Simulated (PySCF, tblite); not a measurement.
# SO3: fragmentation of the cation

Wanted: fragmentation of the cation for SO3 (`O=S(=O)=O`).

Computed with tblite 0.8.0 and PySCF 2.14.0 and routines of our own; the level stands in each step. Atoms count from 0.

## (1) The system as given

4 atoms, charge 0, multiplicity 1; geometry from: start built from the parent or by distance geometry.

## (2) Relaxing the molecule with GFN2-xTB

The job: settings as JSON, then the geometry in Å.

```
{"job": {"kind": "relax", "xc": "GFN2-xTB", "basis": "xTB"}, "charge": 0, "multiplicity": 1}
O     -0.647600    -1.171100    -0.023000
S     -0.024900     0.008600     0.029300
O     -0.639700     1.165800    -0.014500
O      1.332700     0.006200    -0.037600
```

The run is started by

```
OMP_NUM_THREADS=1 python redox_run.py task.json out
```

The driver reads the jobs from task.json and runs them one after another.

Standard output:

```text
step      E/eV     max force
  0    -418.16847    9.705
  1    -418.81552    5.470
  2    -418.98150    2.166
  3    -419.05226    0.821
  4    -419.05879    0.700
  5    -419.06385    0.313
  6    -419.06682    0.193
  7    -419.06770    0.078
  8    -419.06774    0.011
  9    -419.06774    0.003
```

Step by step:

```
step  energy from step 0 (eV)  largest force (eV/Å)
   0                   0.0000                9.7050
   1                  -0.6470                5.4698
   2                  -0.8130                2.1655
   3                  -0.8838                0.8211
   4                  -0.8903                0.7002
   5                  -0.8954                0.3129
   6                  -0.8983                0.1926
   7                  -0.8992                0.0776
   8                  -0.8993                0.0110
   9                  -0.8993                0.0028
```

Distances of close pairs at the start and the end, largest changes first:

```csv
bond,before (Å),after (Å),change (Å)
S1–O2,1.311,1.418,+0.107
O0–S1,1.335,1.418,+0.083
S1–O3,1.359,1.418,+0.059
```

The next job starts from the end point, and lists it.

## (3) Harmonic vibrations with GFN2-xTB

The job: settings as JSON, then the geometry in Å.

```
{"job": {"kind": "ir", "xc": "GFN2-xTB", "basis": "xTB"}, "charge": 0, "multiplicity": 1}
O     -0.703351    -1.225769    -0.009251
S      0.005188     0.002390    -0.011311
O     -0.704397     1.229912    -0.000749
O      1.423028     0.003013    -0.024398
```

Standard output:

```text
mode    cm-1     km/mol
  1     389.1    191.46
  2     479.4     91.73
  3     479.4     91.75
  4    1032.6      0.00
  5    1310.8    422.14
  6    1310.9    422.02
ZPE 29.920  H(298)-E 42.077  G(298)-E -35.169 kJ/mol  S 259.08 J/(mol K)
```

Which atoms move in the most intense modes:

```
cm⁻¹  km/mol                               atoms
 389   191.5  S1 60 %, O3 13 %, O2 13 %, O0 13 %
 479    91.8           O2 39 %, O0 36 %, S1 16 %
 479    91.7  O3 47 %, O0 20 %, O2 18 %, S1 16 %
1311   422.1           S1 44 %, O2 31 %, O0 25 %
1311   422.0           S1 44 %, O3 37 %, O0 12 %
```

## (4) Relaxing the molecule at PBE0-D3(BJ)/def2-SVP

The job: settings as JSON, then the geometry in Å.

```
{"job": {"xc": "PBE0", "basis": "def2-SVP", "d3": "d3bj", "grid": 1, "kind": "geom"}, "charge": 0, "multiplicity": 1}
O     -0.703351    -1.225769    -0.009251
S      0.005188     0.002390    -0.011311
O     -0.704397     1.229912    -0.000749
O      1.423028     0.003013    -0.024398
```

Standard output:

```text
step   0  E = -623.08926536  max force = 0.034004
step   1  E = -623.09140030  max force = 0.005547
step   2  E = -623.09147464  max force = 0.000462
step   3  E = -623.09147623  max force = 0.000075
optimisation converged
```

It took 5.8 s on 1 thread of Arm Neoverse N1, shared host.

Along the way:

```csv
step,energy from step 0 (eV),largest force component (eV/Å)
0,0.0000,1.7486
1,-0.0581,0.2852
2,-0.0601,0.0238
3,-0.0602,0.0039
```

Distances of close pairs at the start and the end, largest changes first:

```
 bond  before (Å)  after (Å)  change (Å)
O0–S1       1.418      1.442      +0.024
S1–O2       1.418      1.442      +0.024
S1–O3       1.418      1.442      +0.024
```

The next job starts from the end point, and lists it.

```
                         at the end point                  value
  point group (found at 0.08 Å tolerance)                    D3h
rotational constants (GHz, main isotopes)  10.139, 10.131, 5.068
                        dipole moment (D)                   0.00
```

## (5) Harmonic vibrations (SO3): PBE0-D3(BJ)/def2-SVP

The job: settings as JSON, then the geometry in Å.

```
{"job": {"xc": "PBE0", "basis": "def2-SVP", "d3": "d3bj", "grid": 2, "kind": "hessian"}, "charge": 0, "multiplicity": 1}
O     -0.713664    -1.246596    -0.010042
S      0.005970     0.002644    -0.011390
O     -0.715234     1.250851     0.006538
O      1.447370     0.003688    -0.030500
```

Standard output:

```text
coarse grid: 4888 points
cycle   1  E = -622.7348528110  dE =  1.381e+00  |g| = 1.184e+00  |ddm| = 2.837e+00
cycle   2  E = -622.2521996041  dE =  4.827e-01  |g| = 2.007e+00  |ddm| = 2.449e+00
cycle   3  E = -623.0085632349  dE = -7.564e-01  |g| = 3.072e-02  |ddm| = 1.577e+00
cycle   4  E = -623.0087195124  dE = -1.563e-04  |g| = 1.471e-02  |ddm| = 4.162e-02
cycle   5  E = -623.0087675456  dE = -4.803e-05  |g| = 1.604e-03  |ddm| = 1.612e-02
cycle   6  E = -623.0087680297  dE = -4.841e-07  |g| = 1.378e-04  |ddm| = 1.323e-03
final grid: 45376 points
cycle   7  E = -623.0916192321  dE = -1.232e-05  |g| = 5.309e-03  |ddm| = 1.755e-02
cycle   8  E = -623.0916177332  dE =  1.499e-06  |g| = 6.096e-03  |ddm| = 7.793e-03
cycle   9  E = -623.0916239780  dE = -6.245e-06  |g| = 1.382e-03  |ddm| = 4.812e-03
cycle  10  E = -623.0916243546  dE = -3.766e-07  |g| = 2.842e-04  |ddm| = 1.316e-03
cycle  11  E = -623.0916243682  dE = -1.359e-08  |g| = 1.140e-04  |ddm| = 2.885e-04
cycle  12  E = -623.0916243708  dE = -2.601e-09  |g| = 3.572e-06  |ddm| = 8.353e-05
cycle  13  E = -623.0916243708  dE = -3.638e-12  |g| = 2.109e-07  |ddm| = 7.017e-06
converged SCF energy = -623.0916243708

mode    cm-1
  1     485.5
  2     511.1
  3     511.3
  4    1077.1
  5    1412.6
  6    1412.9
ZPE 32.362  H(298)-E 44.138  G(298)-E -32.603 kJ/mol  S 257.39 J/(mol K)
```

Run time: 21 s. Hardware: 1 thread of Arm Neoverse N1, shared host; peak memory 0.8 GiB.

Zero-point energy 32.36 kJ/mol (xTB gave 29.92).

## (6) Optimising the geometry with GFN2-xTB

This step treats SO₃+ (doublet), labelled `[O][S+](=O)=O` (the label fixes atoms and charge, not where charge and spin sit).

The job: settings as JSON, then the geometry in Å.

```
{"job": {"kind": "relax", "xc": "GFN2-xTB", "basis": "xTB"}, "charge": 1, "multiplicity": 2}
O     -0.697400    -1.252700    -0.015300
S     -0.004800     0.011300    -0.034400
O     -0.697800     1.243200     0.009700
O      1.444900     0.018300    -0.051100
```

Standard output:

```text
step      E/eV     max force
  0    -401.52101    1.147
  1    -401.54651    0.451
  2    -401.54900    0.097
  3    -401.54931    0.088
  4    -401.54994    0.092
  5    -401.55014    0.050
  6    -401.55019    0.025
  7    -401.55021    0.023
  8    -401.55025    0.028
  9    -401.55026    0.018
 10    -401.55027    0.004
```

Relaxation path:

```
step  energy from step 0 (eV)  largest force (eV/Å)
   0                   0.0000                1.1474
   1                  -0.0255                0.4510
   2                  -0.0280                0.0975
   3                  -0.0283                0.0882
   4                  -0.0289                0.0917
   5                  -0.0291                0.0500
   6                  -0.0292                0.0251
   7                  -0.0292                0.0231
   8                  -0.0292                0.0277
   9                  -0.0292                0.0179
  10                  -0.0293                0.0037
```

Distances of close pairs at the start and the end, largest changes first:

```
 bond  before (Å)  after (Å)  change (Å)
S1–O3       1.450      1.422      -0.028
O0–S1       1.441      1.422      -0.020
S1–O2       1.414      1.422      +0.008
```

The end geometry stands in the next job.

## (7) Harmonic vibrations with GFN2-xTB

The job: settings as JSON, then the geometry in Å.

```
{"job": {"kind": "ir", "xc": "GFN2-xTB", "basis": "xTB"}, "charge": 1, "multiplicity": 2}
O     -0.692950    -1.229897    -0.019255
S      0.011298     0.004983    -0.022817
O     -0.705896     1.232154     0.005863
O      1.432457     0.012892    -0.054893
```

Standard output:

```text
mode    cm-1     km/mol
  1     283.7     26.95
  2     283.9     27.16
  3     343.4    200.99
  4     990.1      0.00
  5    1096.2      2.65
  6    1096.7      2.71
ZPE 24.487  H(298)-E 37.919  G(298)-E -43.420 kJ/mol  S 272.81 J/(mol K)
```

The strongest bands and the atoms that carry them (share of the mass-weighted mode):

```
cm⁻¹  km/mol                               atoms
 284    26.9  O2 46 %, S1 22 %, O0 20 %, O3 12 %
 284    27.2           O3 40 %, O0 32 %, S1 22 %
 343   201.0  S1 60 %, O3 13 %, O0 13 %, O2 13 %
1096     2.6           O2 40 %, S1 38 %, O0 17 %
1097     2.7           S1 38 %, O3 36 %, O0 24 %
```

## (8) Optimising the geometry at PBE0-D3(BJ)/def2-SVP

This step treats SO3+ (doublet), labelled `[O][S+](=O)=O` (the label fixes atoms and charge, not where charge and spin sit).

The job: settings as JSON, then the geometry in Å.

```
{"job": {"xc": "PBE0", "basis": "def2-SVP", "d3": "d3bj", "grid": 1, "kind": "geom"}, "charge": 1, "multiplicity": 2}
O     -0.692950    -1.229897    -0.019255
S      0.011298     0.004983    -0.022817
O     -0.705896     1.232154     0.005863
O      1.432457     0.012892    -0.054893
```

Standard output:

```text
step   0  E = -622.62383537  max force = 0.026095
step   1  E = -622.62511202  max force = 0.005510
step   2  E = -622.62519542  max force = 0.000395
step   3  E = -622.62520475  max force = 0.000577
step   4  E = -622.62520973  max force = 0.001139
step   5  E = -622.62521550  max force = 0.001255
step   6  E = -622.62522236  max force = 0.001454
step   7  E = -622.62539076  max force = 0.006462
step   8  E = -622.61929761  max force = 0.035788
step   9  E = -622.62479622  max force = 0.013005
step  10  E = -622.62530393  max force = 0.010668
step  11  E = -622.62555357  max force = 0.008218
step  12  E = -622.62596083  max force = 0.003254
step  13  E = -622.62569719  max force = 0.003894
step  14  E = -622.62599054  max force = 0.003708
step  15  E = -622.62598206  max force = 0.000717
step  16  E = -622.62598628  max force = 0.000329
step  17  E = -622.62598475  max force = 0.000405
optimisation converged
```

Run time: 42 s. Hardware: 1 thread of Arm Neoverse N1, shared host.

Along the way: (the energy doesn't fall at every step)

```csv
step,energy from step 0 (eV),largest force component (eV/Å)
0,0.0000,1.3419
1,-0.0347,0.2833
2,-0.0370,0.0203
3,-0.0373,0.0297
4,-0.0374,0.0586
5,-0.0376,0.0645
6,-0.0377,0.0748
7,-0.0423,0.3323
8,0.1235,1.8403
9,-0.0261,0.6687
10,-0.0400,0.5486
11,-0.0468,0.4226
12,-0.0578,0.1673
13,-0.0507,0.2002
14,-0.0586,0.1907
15,-0.0584,0.0369
16,-0.0585,0.0169
17,-0.0585,0.0208
```

Distances of close pairs at the start and the end, largest changes first:

| bond | before (Å) | after (Å) | change (Å) |
| --- | --- | --- | --- |
| S1–O3 | 1.422 | 1.494 | +0.073 |
| S1–O2 | 1.422 | 1.423 | +0.002 |
| O0–S1 | 1.422 | 1.422 | +0.000 |

The end geometry stands in the next job.

```
                         at the end point                 value
  point group (found at 0.08 Å tolerance)                   C2v
rotational constants (GHz, main isotopes)  10.850, 9.435, 5.046
                                     ⟨S²⟩                 0.760
```

## (9) Harmonic vibrations (SO3+ (doublet), [O][S+](=O)=O): PBE0-D3(BJ)/def2-SVP

The job: settings as JSON, then the geometry in Å.

```
{"job": {"xc": "PBE0", "basis": "def2-SVP", "d3": "d3bj", "grid": 2, "kind": "hessian"}, "charge": 1, "multiplicity": 2}
O     -0.446111    -1.355033    -0.285655
S     -0.061366    -0.015229    -0.004251
O     -0.791283     1.061769     0.572719
O      1.344976     0.328034    -0.374430
```

Standard output:

```text
coarse grid: 4888 points
cycle   1  E = -622.3255075267  dE =  1.771e+00  |g| = 7.002e-01  |ddm| = 2.036e+00
cycle   2  E = -621.9291062405  dE =  3.964e-01  |g| = 1.259e+00  |ddm| = 1.623e+00
cycle   3  E = -622.5154543370  dE = -5.863e-01  |g| = 2.541e-01  |ddm| = 1.034e+00
cycle   4  E = -622.5379143913  dE = -2.246e-02  |g| = 1.023e-01  |ddm| = 2.367e-01
cycle   5  E = -622.5425983699  dE = -4.684e-03  |g| = 2.289e-02  |ddm| = 8.713e-02
cycle   6  E = -622.5428701761  dE = -2.718e-04  |g| = 1.227e-02  |ddm| = 2.435e-02
cycle   7  E = -622.5429118284  dE = -4.165e-05  |g| = 1.187e-02  |ddm| = 1.400e-02
cycle   8  E = -622.5430060627  dE = -9.423e-05  |g| = 4.599e-03  |ddm| = 1.671e-02
cycle   9  E = -622.5430305257  dE = -2.446e-05  |g| = 4.667e-04  |ddm| = 1.371e-02
cycle  10  E = -622.5430313781  dE = -8.524e-07  |g| = 1.899e-04  |ddm| = 2.836e-03
final grid: 45376 points
cycle  11  E = -622.6259684583  dE = -1.377e-05  |g| = 3.466e-03  |ddm| = 1.255e-02
cycle  12  E = -622.6259635608  dE =  4.897e-06  |g| = 4.987e-03  |ddm| = 5.618e-03
cycle  13  E = -622.6259707324  dE = -7.172e-06  |g| = 2.448e-03  |ddm| = 4.626e-03
cycle  14  E = -622.6259730725  dE = -2.340e-06  |g| = 5.286e-04  |ddm| = 1.790e-03
cycle  15  E = -622.6259732130  dE = -1.405e-07  |g| = 2.643e-04  |ddm| = 6.028e-04
cycle  16  E = -622.6259732809  dE = -6.785e-08  |g| = 1.398e-04  |ddm| = 4.962e-04
cycle  17  E = -622.6259732948  dE = -1.397e-08  |g| = 1.360e-04  |ddm| = 2.796e-04
cycle  18  E = -622.6259733081  dE = -1.324e-08  |g| = 1.647e-05  |ddm| = 2.548e-04
cycle  19  E = -622.6259733087  dE = -6.921e-10  |g| = 4.150e-06  |ddm| = 7.813e-05
cycle  20  E = -622.6259733089  dE = -1.113e-10  |g| = 3.048e-06  |ddm| = 2.145e-05
cycle  21  E = -622.6259733090  dE = -9.675e-11  |g| = 1.888e-06  |ddm| = 2.646e-05
converged SCF energy = -622.6259733090

mode    cm-1
  1     190.8
  2     323.2
  3     427.1
  4     818.3
  5    1145.6
  6    1412.6
ZPE 25.825  H(298)-E 39.292  G(298)-E -45.127 kJ/mol  S 283.14 J/(mol K)
```

Run time: 40 s. Hardware: 1 thread of Arm Neoverse N1, shared host; peak memory 0.83 GiB.

Zero-point energy 25.82 kJ/mol (xTB gave 24.49).

## (10) Single point (SO₃): PBE0-D3(BJ)/def2-TZVP

Geometry: PBE0-D3(BJ)/def2-SVP.

The job: settings as JSON, then the geometry in Å.

```
{"job": {"kind": "sp", "xc": "PBE0", "basis": "def2-TZVP", "d3": "d3bj", "grid": 2}, "charge": 0, "multiplicity": 1}
O     -0.713664    -1.246596    -0.010042
S      0.005970     0.002644    -0.011390
O     -0.715234     1.250851     0.006538
O      1.447370     0.003688    -0.030500
```

Standard output:

```text
coarse grid: 4888 points
cycle   1  E = -623.3314823749  dE =  1.312e+00  |g| = 1.148e+00  |ddm| = 2.367e+00
cycle   2  E = -622.7928509992  dE =  5.386e-01  |g| = 2.142e+00  |ddm| = 1.714e+00
cycle   3  E = -623.5652092854  dE = -7.724e-01  |g| = 4.367e-02  |ddm| = 1.121e+00
cycle   4  E = -623.5654432126  dE = -2.339e-04  |g| = 2.245e-02  |ddm| = 4.319e-02
cycle   5  E = -623.5655405374  dE = -9.732e-05  |g| = 2.795e-03  |ddm| = 1.698e-02
cycle   6  E = -623.5655412567  dE = -7.193e-07  |g| = 1.948e-03  |ddm| = 2.243e-03
final grid: 45376 points
cycle   7  E = -623.5690211406  dE = -1.273e-05  |g| = 7.672e-03  |ddm| = 1.416e-02
cycle   8  E = -623.5690011075  dE =  2.003e-05  |g| = 1.272e-02  |ddm| = 9.431e-03
cycle   9  E = -623.5690282657  dE = -2.716e-05  |g| = 3.000e-03  |ddm| = 7.296e-03
cycle  10  E = -623.5690297762  dE = -1.510e-06  |g| = 7.453e-04  |ddm| = 1.706e-03
cycle  11  E = -623.5690298667  dE = -9.049e-08  |g| = 9.396e-05  |ddm| = 4.207e-04
cycle  12  E = -623.5690298684  dE = -1.710e-09  |g| = 1.729e-05  |ddm| = 6.944e-05
converged SCF energy = -623.5690298684
```

Run time: 3 s. Hardware: 1 thread of Arm Neoverse N1, shared host; peak memory 0.46 GiB.

## (11) Single point (SO3+ (doublet)): PBE0-D3(BJ)/def2-TZVP

Geometry: PBE0-D3(BJ)/def2-SVP, that of another charge or spin state.

The job: settings as JSON, then the geometry in Å.

```
{"job": {"kind": "sp", "xc": "PBE0", "basis": "def2-TZVP", "d3": "d3bj", "grid": 2}, "charge": 1, "multiplicity": 2}
O     -0.713664    -1.246596    -0.010042
S      0.005970     0.002644    -0.011390
O     -0.715234     1.250851     0.006538
O      1.447370     0.003688    -0.030500
```

Standard output:

```text
final grid: 45376 points
cycle   1  E = -623.0647969819  dE = -6.585e-03  |g| = 3.367e-01  |ddm| = 3.579e-01
cycle   2  E = -623.0160148133  dE =  4.878e-02  |g| = 5.039e-01  |ddm| = 3.757e-01
cycle   3  E = -623.0988212747  dE = -8.281e-02  |g| = 6.102e-02  |ddm| = 2.722e-01
cycle   4  E = -623.1002499392  dE = -1.429e-03  |g| = 4.975e-03  |ddm| = 4.301e-02
cycle   5  E = -623.1002213129  dE =  2.863e-05  |g| = 1.130e-02  |ddm| = 7.889e-03
cycle   6  E = -623.1002720277  dE = -5.071e-05  |g| = 1.679e-03  |ddm| = 5.829e-03
cycle   7  E = -623.1002741346  dE = -2.107e-06  |g| = 2.866e-04  |ddm| = 1.791e-03
cycle   8  E = -623.1002742274  dE = -9.277e-08  |g| = 7.292e-05  |ddm| = 4.014e-04
cycle   9  E = -623.1002742314  dE = -4.064e-09  |g| = 1.291e-04  |ddm| = 1.814e-04
cycle  10  E = -623.1002742381  dE = -6.640e-09  |g| = 1.779e-05  |ddm| = 6.741e-05
converged SCF energy = -623.1002742381
```

Run time: 5.7 s. Hardware: 1 thread of Arm Neoverse N1, shared host; peak memory 0.47 GiB.

## (12) Single point (SO₃): PBE0-D3(BJ)/def2-TZVP

Geometry: PBE0-D3(BJ)/def2-SVP, that of another charge or spin state.

The job: settings as JSON, then the geometry in Å.

```
{"job": {"kind": "sp", "xc": "PBE0", "basis": "def2-TZVP", "d3": "d3bj", "grid": 2}, "charge": 0, "multiplicity": 1}
O     -0.446111    -1.355033    -0.285655
S     -0.061366    -0.015229    -0.004251
O     -0.791283     1.061769     0.572719
O      1.344976     0.328034    -0.374430
```

Standard output:

```text
coarse grid: 4888 points
cycle   1  E = -623.3135297362  dE =  1.309e+00  |g| = 1.159e+00  |ddm| = 2.365e+00
cycle   2  E = -622.6984342061  dE =  6.151e-01  |g| = 2.232e+00  |ddm| = 1.790e+00
cycle   3  E = -623.5460207739  dE = -8.476e-01  |g| = 2.154e-01  |ddm| = 1.207e+00
cycle   4  E = -623.5496296436  dE = -3.609e-03  |g| = 1.678e-01  |ddm| = 1.948e-01
cycle   5  E = -623.5548211103  dE = -5.191e-03  |g| = 1.313e-02  |ddm| = 8.582e-02
cycle   6  E = -623.5548552811  dE = -3.417e-05  |g| = 2.356e-03  |ddm| = 1.049e-02
cycle   7  E = -623.5548562556  dE = -9.745e-07  |g| = 6.801e-04  |ddm| = 1.601e-03
final grid: 45376 points
cycle   8  E = -623.5584871245  dE = -1.560e-05  |g| = 6.475e-03  |ddm| = 1.374e-02
cycle   9  E = -623.5584824944  dE =  4.630e-06  |g| = 7.877e-03  |ddm| = 6.311e-03
cycle  10  E = -623.5584914829  dE = -8.988e-06  |g| = 2.581e-03  |ddm| = 4.589e-03
cycle  11  E = -623.5584925896  dE = -1.107e-06  |g| = 6.551e-04  |ddm| = 1.539e-03
cycle  12  E = -623.5584926625  dE = -7.288e-08  |g| = 1.211e-04  |ddm| = 3.729e-04
cycle  13  E = -623.5584926653  dE = -2.785e-09  |g| = 1.762e-05  |ddm| = 7.757e-05
converged SCF energy = -623.5584926653
```

Run time: 3 s. Hardware: 1 thread of Arm Neoverse N1, shared host; peak memory 0.46 GiB.

## (13) Single point (SO₃+ (doublet), [O][S+](=O)=O): PBE0-D3(BJ)/def2-TZVP

Geometry: PBE0-D3(BJ)/def2-SVP.

The job: settings as JSON, then the geometry in Å.

```
{"job": {"kind": "sp", "xc": "PBE0", "basis": "def2-TZVP", "d3": "d3bj", "grid": 2}, "charge": 1, "multiplicity": 2}
O     -0.446111    -1.355033    -0.285655
S     -0.061366    -0.015229    -0.004251
O     -0.791283     1.061769     0.572719
O      1.344976     0.328034    -0.374430
```

Standard output:

```text
final grid: 45376 points
cycle   1  E = -622.8672882782  dE =  1.714e-01  |g| = 7.767e-01  |ddm| = 5.567e-01
cycle   2  E = -620.5120807145  dE =  2.355e+00  |g| = 2.244e+00  |ddm| = 1.616e+00
cycle   3  E = -623.0851001025  dE = -2.573e+00  |g| = 1.711e-01  |ddm| = 1.404e+00
cycle   4  E = -623.0859739008  dE = -8.738e-04  |g| = 1.927e-01  |ddm| = 1.707e-01
cycle   5  E = -623.0966991158  dE = -1.073e-02  |g| = 8.351e-02  |ddm| = 1.013e-01
cycle   6  E = -623.0982527151  dE = -1.554e-03  |g| = 6.313e-02  |ddm| = 4.664e-02
cycle   7  E = -623.0992190787  dE = -9.664e-04  |g| = 4.542e-02  |ddm| = 2.372e-02
cycle   8  E = -623.1002961914  dE = -1.077e-03  |g| = 1.617e-02  |ddm| = 3.530e-02
cycle   9  E = -623.1005353194  dE = -2.391e-04  |g| = 1.436e-03  |ddm| = 2.943e-02
cycle  10  E = -623.1005404255  dE = -5.106e-06  |g| = 1.776e-03  |ddm| = 3.861e-03
cycle  11  E = -623.1005429718  dE = -2.546e-06  |g| = 1.406e-04  |ddm| = 3.348e-03
cycle  12  E = -623.1005429954  dE = -2.363e-08  |g| = 7.501e-05  |ddm| = 2.518e-04
cycle  13  E = -623.1005430032  dE = -7.774e-09  |g| = 2.181e-05  |ddm| = 1.723e-04
converged SCF energy = -623.1005430032
```

It took 7 s on 1 thread of Arm Neoverse N1, shared host; peak memory 0.47 GiB.

## (14) Fragmentation of the cation: PBE0-D3(BJ)/def2-TZVP

This step combines the energies above: geometries from PBE0-D3(BJ)/def2-SVP, zero-point and thermal terms from PBE0-D3(BJ)/def2-SVP.

The job: settings as JSON, then the geometry in Å.

```
{"job": {"kind": "ms", "cap": 8, "geom": {"xc": "PBE0", "basis": "def2-SVP", "d3": "d3bj", "grid": 1}, "hess": 1, "level": {"xc": "PBE0", "basis": "def2-TZVP", "d3": "d3bj"}}, "charge": 0, "multiplicity": 1}
O     -0.713664    -1.246596    -0.010042
S      0.005970     0.002644    -0.011390
O     -0.715234     1.250851     0.006538
O      1.447370     0.003688    -0.030500
```

Standard output:

```text
fragmentation thresholds of the radical cation, PBE0-D3(BJ)/def2-TZVP // PBE0-D3(BJ)/def2-SVP
```

Wall time 2.1 min (1 thread of Arm Neoverse N1, shared host); peak memory 0.47 GiB.

From this job:

| quantity | value |
| --- | --- |
| vertical ionisation | 12.76 eV |
| adiabatic ionisation | 12.68 eV |

No fragmentation channel was computed in this job.

(Part 1 of 3 ends here.)
